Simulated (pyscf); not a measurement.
Structures and frequencies: ωB97X-D3(BJ)/def2-SVP in PySCF.

`[CH4]` + `[OH][Zn][OH]` -> `[CH3][Zn][OH]` + `[OH2]`
Surface: singlet. Broken: C–H, O–Zn. Formed: C–Zn, H–O. Give ΔE‡ and ΔE from r²SCAN/def2-TZVP, relative to the separated reactants.

ΔE‡ = 56.0 kcal/mol, ΔE = +12.4 kcal/mol. ωB97M-D3(BJ)/def2-TZVP gives 58.1 kcal/mol and +11.1 kcal/mol. Zero-point energy shifts the barrier by 0.0 kcal/mol. It is a four-centre exchange, with an imaginary mode of 646i cm⁻¹. On the product side the descent ends in an adduct with a O–Zn contact, 12.7 kcal/mol under the separated species and 60.1 kcal/mol under the saddle at ωB97X-D3(BJ)/def2-TZVP. What is counted as broken (O–Zn) persists as a longer contact in the product adduct; parting that adduct is a step of its own. This is the saddle that the search found; another between the same sides may lie lower. Elements up to Kr have no core potential and no relativistic terms here.
